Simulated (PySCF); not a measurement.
# C₄H₉OP (triplet): open-shell or spin-flip excitations

Wanted: open-shell or spin-flip excitations for C₄H₉OP (triplet) (`C=C(C)[P@H](C)=O`).

Programs: PySCF 2.14.0, with routines of our own; each step states its level. All values are computed. Atoms count from 0.

## (1) The system as given

15 atoms, charge 0, multiplicity 3; geometry from: GFN2-xTB.

## (2) Open-shell or spin-flip excitations: unrestricted TDDFT B3LYP/def2-SVPD

The job: settings as JSON, then the geometry in Å.

```
{"job": {"kind": "uabs", "xc": "B3LYP", "basis": "def2-SVPD", "nstates": 10, "tda": false}, "charge": 0, "multiplicity": 3}
C     -0.955375     1.040235    -1.078939
C     -0.776257     0.057010    -0.068538
C     -1.786932    -0.985167     0.262167
P      0.719028     0.069047     0.927762
C      2.145475     0.089188    -0.222983
O      0.794719    -0.974136     1.953520
H     -0.648885     0.869704    -2.098386
H     -1.425811     1.986902    -0.868008
H     -2.736359    -0.528345     0.553491
H     -1.413439    -1.600095     1.078864
H     -1.993958    -1.616485    -0.605878
H      0.780565     1.366559     1.454037
H      3.047818     0.252121     0.364428
H      2.037430     0.868661    -0.970955
H      2.207568    -0.887209    -0.702495
```

With the program's defaults for keys left out, this is: unrestricted TDDFT B3LYP/def2-SVPD, vertical, gas phase, core orbitals frozen in the response.

The run is started by

```console
> OMP_NUM_THREADS=1 python excited_run.py task.json out
```

This one command runs all jobs of the session in turn.

The log of the run:

```text
coarse grid: 12640 points
cycle   1  E = -573.7960373906  dE =  7.624e-01  |g| = 6.744e-01  |ddm| = 4.152e+00
cycle   2  E = -571.8495078119  dE =  1.947e+00  |g| = 1.966e+00  |ddm| = 2.752e+00
cycle   3  E = -573.9336842171  dE = -2.084e+00  |g| = 3.084e-01  |ddm| = 2.437e+00
cycle   4  E = -573.9870506270  dE = -5.337e-02  |g| = 9.709e-02  |ddm| = 8.494e-01
cycle   5  E = -573.9921470578  dE = -5.096e-03  |g| = 1.795e-02  |ddm| = 2.084e-01
cycle   6  E = -573.9923060593  dE = -1.590e-04  |g| = 9.954e-03  |ddm| = 5.772e-02
cycle   7  E = -573.9923603401  dE = -5.428e-05  |g| = 2.232e-03  |ddm| = 1.862e-02
cycle   8  E = -573.9923641311  dE = -3.791e-06  |g| = 1.072e-03  |ddm| = 7.529e-03
final grid: 116320 points
cycle   9  E = -574.0786366249  dE = -3.596e-05  |g| = 3.154e-03  |ddm| = 7.164e-02
cycle  10  E = -574.0786346304  dE =  1.994e-06  |g| = 3.724e-03  |ddm| = 1.357e-02
cycle  11  E = -574.0786419501  dE = -7.320e-06  |g| = 4.857e-04  |ddm| = 6.214e-03
cycle  12  E = -574.0786420398  dE = -8.970e-08  |g| = 1.895e-04  |ddm| = 6.766e-04
cycle  13  E = -574.0786420528  dE = -1.300e-08  |g| = 6.340e-05  |ddm| = 3.380e-04
cycle  14  E = -574.0786420549  dE = -2.096e-09  |g| = 1.716e-05  |ddm| = 1.437e-04
cycle  15  E = -574.0786420551  dE = -1.911e-10  |g| = 8.026e-06  |ddm| = 4.323e-05
converged SCF energy = -574.0786420551

Static polarisability (au): isotropic 77.343, principal 64.568 80.514 86.947

<S^2> of the reference = 2.0050 (exact 2.0000)

Excitations
state   eV       nm        f      <S^2>   main configurations
  1   3.7459    331.0   0.00083   2.029   H-1b->Lb 0.84, Hb->Lb 0.11
  2   3.8064    325.7   0.00310   2.046   Hb->Lb 0.87, H-1b->Lb 0.11
  3   3.9910    310.7   0.00197   2.055   Hb->L+1b 0.98
  4   4.1403    299.5   0.02854   2.052   H-1b->L+1b 0.95
  5   5.3335    232.5   0.00571   2.028   Ha->La 0.96
  6   5.4543    227.3   0.02048   2.055   H-1a->La 0.95
  7   5.7013    217.5   0.00051   2.026   H-2b->Lb 0.88
  8   5.9571    208.1   0.00019   2.037   H-2b->L+1b 0.90
  9   5.9849    207.2   0.00247   2.032   Ha->L+1a 0.57, Ha->L+2a 0.38
 10   6.1505    201.6   0.00298   2.102   H-1a->L+2a 0.46, H-1a->L+1a 0.26, Ha->L+2a 0.13, Ha->L+1a 0.09
```

It took 71 s on 1 thread of Arm Neoverse V2, shared host; peak memory 0.69 GiB.

Key values:

| quantity | value |
| --- | --- |
| ⟨S²⟩ | 2.005 |

Löwdin spin populations:

C0 0.76; C1 0.72; C2 0.11; P3 0.09; C4 0.03; O5 0.03; H6 0.08; H7 0.08; H8 0.03; H9 0.00; H10 0.03; H11 0.03; H12 0.00; H13 0.01; H14 0.00

With diffuse functions Löwdin's scheme smears the spin, so small populations can have the wrong sign.

## (3) Open-shell or spin-flip excitations: collinear spin-flip TDA PBE50/def2-SVPD

Settings changed since step 2:

```diff
@@ -1,2 +1,2 @@
-{"job": {"kind": "uabs", "xc": "B3LYP", "basis": "def2-SVPD", "nstates": 10, "tda": false}, "charge": 0, "multiplicity": 3}
+{"job": {"kind": "uabs", "xc": "PBE50", "basis": "def2-SVPD", "nstates": 8, "spin_flip": true}, "charge": 0, "multiplicity": 3}
 C     -0.955375     1.040235    -1.078939
```

Method: collinear spin-flip TDA PBE50/def2-SVPD, vertical, gas phase, core orbitals frozen in the response.

The log of the run:

```text
coarse grid: 12640 points
cycle   1  E = -573.5246576761  dE =  8.806e-01  |g| = 5.678e-01  |ddm| = 3.777e+00
cycle   2  E = -573.3331707056  dE =  1.915e-01  |g| = 9.070e-01  |ddm| = 1.630e+00
cycle   3  E = -573.6748078240  dE = -3.416e-01  |g| = 5.916e-02  |ddm| = 9.584e-01
cycle   4  E = -573.6770218481  dE = -2.214e-03  |g| = 2.932e-02  |ddm| = 1.957e-01
cycle   5  E = -573.6775875455  dE = -5.657e-04  |g| = 5.869e-03  |ddm| = 6.182e-02
cycle   6  E = -573.6776477837  dE = -6.024e-05  |g| = 2.130e-03  |ddm| = 2.951e-02
cycle   7  E = -573.6776547447  dE = -6.961e-06  |g| = 8.164e-04  |ddm| = 1.122e-02
final grid: 116320 points
cycle   8  E = -573.7279993353  dE = -1.672e-05  |g| = 3.788e-03  |ddm| = 4.509e-02
cycle   9  E = -573.7279976628  dE =  1.673e-06  |g| = 4.493e-03  |ddm| = 1.171e-02
cycle  10  E = -573.7280061497  dE = -8.487e-06  |g| = 6.190e-04  |ddm| = 5.144e-03
cycle  11  E = -573.7280063190  dE = -1.694e-07  |g| = 1.168e-04  |ddm| = 8.526e-04
cycle  12  E = -573.7280063384  dE = -1.934e-08  |g| = 4.105e-05  |ddm| = 5.371e-04
cycle  13  E = -573.7280063410  dE = -2.661e-09  |g| = 1.710e-05  |ddm| = 1.680e-04
cycle  14  E = -573.7280063414  dE = -3.727e-10  |g| = 6.039e-06  |ddm| = 6.881e-05
converged SCF energy = -573.7280063414

<S^2> of the reference = 2.0080 (exact 2.0000)

Spin-flip excitations, energies against the reference
state   eV       nm        f      <S^2>   main configurations
  1   0.9399        -   0.00000   1.190   Ha->Lb 0.91
  2   1.0485  11416.6   0.00000   0.844   H-1a->L+1b 0.83
  3   2.9473    617.6   0.00010   0.141   H-1a->Lb 0.58, Ha->L+1b 0.38
  4   3.0268    594.1   0.00041   0.121   Ha->L+1b 0.58, H-1a->Lb 0.38
  5   5.3253    282.7   0.00830   1.102   H-2a->Lb 0.93
  6   5.4288    276.2   0.00248   0.966   H-3a->Lb 0.84, H-4a->Lb 0.08
  7   5.9024    249.8   0.00040   1.133   H-3a->L+1b 0.69, H-1a->L+1b 0.10
  8   5.9245    248.7   0.00005   1.167   H-2a->L+1b 0.88
```

Run time: 25 s. Hardware: 1 thread of Arm Neoverse V2, shared host; peak memory 0.63 GiB.

The ⟨S²⟩ below is that of the reference state, of multiplicity 3.

From this job:

| quantity | value |
| --- | --- |
| ⟨S²⟩ | 2.008 |

## (4) Open-shell or spin-flip excitations: collinear spin-flip TDA B3LYP/3-21G

Settings changed since step 3:

```diff
@@ -1,2 +1,2 @@
-{"job": {"kind": "uabs", "xc": "PBE50", "basis": "def2-SVPD", "nstates": 8, "spin_flip": true}, "charge": 0, "multiplicity": 3}
+{"job": {"kind": "uabs", "xc": "B3LYP", "basis": "3-21G", "nstates": 4, "tda": true, "spin_flip": true, "scf": {"max_cycle": 62}}, "charge": 0, "multiplicity": 3}
 C     -0.955375     1.040235    -1.078939
```

With the program's defaults for keys left out, this is: collinear spin-flip TDA B3LYP/3-21G, vertical, gas phase, core orbitals frozen in the response.

The log of the run:

```text
final grid: 116320 points
cycle   1  E = -571.0432674271  dE =  6.255e-01  |g| = 6.931e-01  |ddm| = 2.715e+00
cycle   2  E = -568.8880043230  dE =  2.155e+00  |g| = 2.029e+00  |ddm| = 3.787e+00
cycle   3  E = -571.1883127342  dE = -2.300e+00  |g| = 3.148e-01  |ddm| = 3.400e+00
cycle   4  E = -571.2468063259  dE = -5.849e-02  |g| = 8.229e-02  |ddm| = 6.084e-01
cycle   5  E = -571.2503902187  dE = -3.584e-03  |g| = 1.621e-02  |ddm| = 1.285e-01
cycle   6  E = -571.2505493401  dE = -1.591e-04  |g| = 7.381e-03  |ddm| = 4.068e-02
cycle   7  E = -571.2505808478  dE = -3.151e-05  |g| = 1.281e-03  |ddm| = 1.160e-02
cycle   8  E = -571.2505826207  dE = -1.773e-06  |g| = 6.713e-04  |ddm| = 3.787e-03
cycle   9  E = -571.2505829210  dE = -3.003e-07  |g| = 2.830e-04  |ddm| = 1.447e-03
cycle  10  E = -571.2505829575  dE = -3.656e-08  |g| = 1.462e-04  |ddm| = 4.918e-04
cycle  11  E = -571.2505829711  dE = -1.362e-08  |g| = 3.775e-05  |ddm| = 3.462e-04
cycle  12  E = -571.2505829719  dE = -7.768e-10  |g| = 6.448e-06  |ddm| = 6.398e-05
converged SCF energy = -571.2505829719

<S^2> of the reference = 2.0037 (exact 2.0000)

Spin-flip excitations, energies against the reference
state   eV       nm        f      <S^2>   main configurations
  1   1.2905        -   0.00000   1.082   Ha->Lb 0.88, H-1a->Lb 0.10
  2   1.4260   9143.4   0.00000   0.930   H-1a->L+1b 0.81, Ha->L+1b 0.10
  3   2.1175   1499.2   0.00017   0.104   H-1a->Lb 0.88, Ha->Lb 0.10
  4   2.2447   1299.2   0.00009   0.030   Ha->L+1b 0.87, H-1a->L+1b 0.12
```

It took 6.5 s on 1 thread of Arm Neoverse V2, shared host; peak memory 0.5 GiB.

These settings were drawn to be risky (B3LYP/3-21G; 4 states, TDA; spin flip on; max cycle 62); the run ended normally, but its values are left out of the summary.

## (5) Results

| quantity | value |
| --- | --- |
| lowest and brightest state of pure spin (step 2, unrestricted TDDFT B3LYP/def2-SVPD) | 3.75 eV; 4.14 eV, f = 0.029 |

